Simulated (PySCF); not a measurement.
Gas-phase reaction: 2 C2HF3 + 2 C4H8 (1-butene) = 3 F2 + 3 C4H6 (cyclic)

Energies from PySCF, thermal terms from the rigid-rotor harmonic-oscillator model, ideal gas at 1 bar. † marks an energy on the PBE0/def2-TZVP geometry and frequencies; other levels use their own. MP2 freezes the core. 6-31G* has spherical d functions here. All species are closed-shell singlets. B3LYP is the form with VWN-RPA correlation. MP2 isn't extrapolated to the basis-set limit.

| level | ΔH°(298 K), kJ |
|---|---|
| B3LYP/6-31G* | 1488 |
| B3LYP/def2-TZVP† | 1509 |
| BLYP/def2-TZVP† | 1446 |
| HF/6-31G* | ___ |
| MP2/def2-SVP† | 1522 |
| MP2/def2-TZVPP† | ___ |
| PBE/def2-SVP | ___ |
| PBE/def2-TZVP† | ___ |
| PBE0/def2-TZVP | 1495 |
| r2SCAN/def2-TZVP† | 1516 |
| ωB97X-V/def2-TZVP† | 1495 |

Problem. Some entries are withheld; supply them.

Solution. 
- HF/6-31G*, ΔH°(298 K), kJ: 1629
- MP2/def2-TZVPP†, ΔH°(298 K), kJ: 1517
- PBE/def2-SVP, ΔH°(298 K), kJ: 1467
- PBE/def2-TZVP†, ΔH°(298 K), kJ: 1434
